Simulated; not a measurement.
System: CHO, charge 0, multiplicity 2. It need not be the lowest isomer of its formula. SMILES: [CH][O]
Coordinates optimised at B3LYP-D3(BJ)/def2-TZVP:
```
C
O 1 1.1718
H 1 1.1249 2 124.43
```
Charge 0, spin multiplicity 2.

Wanted: atomisation energy (electronic, to ground-state atoms), in kJ/mol. Correlated levels leave the core frozen unless marked. Open shells are spin-unrestricted. Spin-orbit coupling is left out. No relativistic terms. The coupled-cluster limit lacks core correlation, which all-electron functionals hold. CBS marks a two-point X^-3 extrapolation of the correlation energy; Hartree-Fock from the larger set.

| level | program | atomisation energy (kJ/mol) |
|---|---|---|
| HF/6-31G* | unnamed code | 745.6 |

Problem. Predict the CCSD(T)/CBS(aug-cc-pVTZ,aug-cc-pVQZ) result.

Solution. 1163.7 kJ/mol
